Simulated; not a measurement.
System: antifluorite Na2Se. Method: PBEsol-D3(BJ) (plane waves, PAW).

Run with plane-wave cutoff 520 eV, 8×8×8 k mesh, Fermi–Dirac smearing 0.01 eV, scalar-relativistic PAW data made under PBE.

The volume scan:

| V (Å³/atom) | E − E_lowest (meV/atom) |
|---|---|
| 22.904 | 8.90 |
| 23.391 | 3.81 |
| 23.878 | 0.92 |
| 24.366 | 0.00 |
| 24.853 | 0.85 |
| 25.340 | 3.30 |
| 25.828 | 7.19 |

**Question.** What bulk modulus B0 and pressure derivative B′ does a third-order Birch–Murnaghan fit give?

**Answer.** V0 = 24.366 Å³/atom, B0 = 29.1 GPa, B′ = 4.3 (fit to the energies at full precision).

Note: the volume lies 7 % below that of the published cell.

The computed numbers hold no vibrational or temperature effects.
